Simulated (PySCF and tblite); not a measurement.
Values are calculated unless marked as measured or tabulated.
spirohexane, C₆H₁₀, numbered as in [CH2:1]1[CH2:2][C:3]2([CH2:4]1)[CH2:5][CH2:6]2.

Classical Langevin dynamics with GFN2-xTB (tblite), gas phase: time step 1.5 fs, H mass 4 u, friction 0.005 fs⁻¹, 400 steps to settle and 5000 to sample, one trajectory a temperature from the lowest conformer.

GIAO shieldings at KT3/pcSseg-1 (PySCF) on 10 frames a temperature; like atoms are averaged, and of two unlike H on one atom a is the less shielded at the minimum.

(1) How far do thermal motions move the shieldings from their values at the minimum?

(2) What do the single frames at 600 K give for C1?

Changes within two standard errors are not significant.

The study took 11 min on 1 thread of Arm Neoverse V2 (shared host) (rough), peak memory 0.64 GiB, launched as `OMP_NUM_THREADS=1 python ens_run.py task.json out`.

Answers

(1) 
```tsv
signal	σ at minimum (ppm)	Δσ, 200 K	Δσ, 400 K	Δσ, 600 K
C1	166.7	-1.1 ± 1.0	-3.1 ± 2.0	-3.7 ± 1.7
C2/C4	150.7	-0.1 ± 0.7	-3.0 ± 1.2	-3.8 ± 1.1
C3	164.8	-2.1 ± 1.3	-3.0 ± 1.2	-5.6 ± 1.8
C5/C6	166.8	-0.5 ± 0.9	0.6 ± 1.4	1.0 ± 1.2
H1	29.60	-0.15 ± 0.17	-0.23 ± 0.26	-0.32 ± 0.28
H2/H4	29.43	0.08 ± 0.11	-0.27 ± 0.16	-0.48 ± 0.20
H5/H6	31.38	-0.21 ± 0.10	-0.05 ± 0.16	-0.29 ± 0.07
```

Errors are standard errors over frames. Zero-point motion is missing, and a reference compound would move too.

(2) 
| t (fs) | V above the minimum, tight binding (kcal/mol) | E above it, DFT (kcal/mol) | torsions (°) | σ (ppm) |
| --- | --- | --- | --- | --- |
| 975 | 34.1 | 35.7 | none | 170.4 |
| 1725 | 26.1 | 24.9 | none | 163.3 |
| 2475 | 21.9 | 20.3 | none | 170.9 |
| 3225 | 26.6 | 26.1 | none | 152.5 |
| 3975 | 23.0 | 22.2 | none | 161.5 |
| 4725 | 26.3 | 25.8 | none | 162.7 |
| 5475 | 24.6 | 24.2 | none | 163.4 |
| 6225 | 26.4 | 24.9 | none | 161.8 |
| 6975 | 33.6 | 33.9 | none | 158.5 |
| 7725 | 23.8 | 22.7 | none | 164.5 |
